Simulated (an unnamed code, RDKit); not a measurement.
Molecule: hydrogen sulfide, H2S, net charge 0, singlet state. SMILES: S

Atoms: S1, H2, H3. Bonds: S1-H2, S1-H3.

Optimised bond lengths (Å) and angles (degrees) at several levels: MMFF94 with RDKit; HF/def2-TZVP with the unnamed code; PBE/def2-TZVP with the unnamed code; PBE0/def2-TZVP with the unnamed code; MP2/def2-TZVP with the unnamed code.

| coordinate | MMFF94 | HF/def2-TZVP | PBE/def2-TZVP | PBE0/def2-TZVP | MP2/def2-TZVP |
|---|---|---|---|---|---|
| S1-H2 | 1.341 | 1.327 | 1.352 | 1.341 | 1.336 |
| H2-S1-H3 | 93.4 | 94.1 | 91.7 | 92.3 | 92.6 |
